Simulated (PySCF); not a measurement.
Species: C3H7P.
Geometry (PBE0-D3(BJ)/def2-TZVP, Å), atoms numbered from 1 in this order:
```xyz
11
C3H7P angstrom
C      1.9228   -0.1093   -0.7444
C      1.0121   -0.3028    0.2031
P     -0.2772    0.8625    0.7083
C     -1.7925   -0.0868    0.2482
H      1.9121    0.7749   -1.3741
H      2.7191   -0.8249   -0.9209
H      1.0724   -1.2024    0.8144
H     -0.2044    1.7022   -0.4346
H     -1.7767   -0.4372   -0.7839
H     -2.6688    0.5444    0.4077
H     -1.8799   -0.9469    0.9149
```

Level: wB97X-D/pcSseg-2 in PySCF, non-relativistic, on one gas-phase PBE0-D3(BJ)/def2-TZVP geometry that isn't relaxed in the solvent. The solvent is an IEF-PCM continuum (van der Waals radii × 1.2). Only the electrostatic response of the medium enters.

Gas phase at wB97X-D/pcSseg-2: HOMO -8.40 eV, LUMO 1.43 eV, dipole 1.26 D.

Question: What does the continuum do to the energy, the frontier levels and the dipole at wB97X-D/pcSseg-2 in chloroform?

Answer: 
```
   solvent      ε  E(solvent) − E(gas) (kcal/mol)  polarisation term (kcal/mol)  distortion of the solute (kcal/mol)  HOMO (eV)  LUMO (eV)  dipole (D)
chloroform  4.711                           -2.05                         -2.26                                 0.21      -8.42       1.49        1.57
```

Polarisation term: ½ Σ q·V over the induced surface charges. Distortion: the rise of the solute's own energy as its density leaves the gas-phase optimum.

Question: Which radius a makes the point-dipole formula ΔE = −[(ε − 1)/(2ε + 1)]·μ²/a³ give the value in chloroform, with the gas-phase dipole?

Answer: μ = 0.496 au and |ΔE| = 0.00326 Eh give a = 1.58 Å; the farthest nucleus lies 2.96 Å from the centroid of the nuclei, so such a sphere wouldn't even hold the nuclei. The formula assumes a rigid point dipole at the centre of a sphere.

Question: Give the dipole vector in the frame of the coordinates (D, pointing from negative to positive charge), gas and chloroform.

Answer: Gas (-0.40, -0.80, -0.89), solvent (-0.49, -0.97, -1.13). Its length changes by +24 % and its direction by 1°.

On Arm Neoverse N1, one thread, on a shared host, this took 50 s and 1.1 GiB of memory at its peak. This is the whole shielding run at wB97X-D/pcSseg-2 in chloroform, SCF included.

wB97X-D is run here without its empirical dispersion term; that term would change no orbital, density or response property at a fixed geometry.
